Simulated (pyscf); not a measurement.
Single points on ωB97X-D3(BJ)/def2-SVP structures (PySCF, gas phase).

Question: For the elementary gas-phase step F–CH=CH–F + CH₃• → H₃C–CH(F)–CH•–F (trans-1,2-difluoroethene; doublet surface; none broken, C–C formed), what barrier and reaction energy does ωB97M-D3(BJ)/def2-TZVP give, measured from the separated reactants?

Answer: ΔE‡ = 24.9 kJ/mol, ΔE = -149.9 kJ/mol. Zero-point energy shifts the barrier by +7.9 kJ/mol. It is an addition, with an imaginary mode of 546i cm⁻¹. On the product side the descent ends in a point that may be a rotor saddle (no frequency run), 8.2 kJ/mol over the lowest minimum found and 175.1 kJ/mol under the saddle at ωB97X-D3(BJ)/def2-TZVP. trans-F–CH=CH–F lies 46.1 kJ/mol over its isomer H₂C=C(F)–F (electronic energy, ωB97M-D3(BJ)/def2-TZVP). H₃C–CH(F)–CH•–F lies 33.9 kJ/mol over its isomer •H₂C–C(CH₃)(F)–F (electronic energy, ωB97M-D3(BJ)/def2-TZVP). This is the saddle that the search found; another between the same sides may lie lower.
